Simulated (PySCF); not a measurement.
**From computed data to an observable: dipole moment from atomic charges**

ClH, SMILES Cl. Atoms are numbered in the order given.

```xyz
2

Cl     0.0000     0.0000    -0.0711
H      0.0000     0.0000     1.2083
```

The structure is a stationary point at PBE0-D3(BJ)/def2-TZVPD.

Charges (e) from ωB97X/def2-TZVPD (PySCF):

```csv
atom,ESP fit,IAO
Cl1,-0.234,-0.213
H2,0.234,0.213
```

The dipole moment of the full density is 1.14 D.

### Question
What dipole moment does each set of point charges give, and which comes closer to that of the density?

### Answer

μ = Σ q r, and 1 e Å = 4.8032 D.
ESP fit: Σ q r = (0.000, 0.000, 0.299) e Å, |μ| = 1.44 D.
IAO: Σ q r = (0.000, 0.000, 0.273) e Å, |μ| = 1.31 D.
IAO comes closer in size. Point charges leave out the atoms' own dipoles (lone pairs, polarised bonds); a fit to the potential can make up for them only in part, and here it overshoots the density's dipole by more than IAO does.
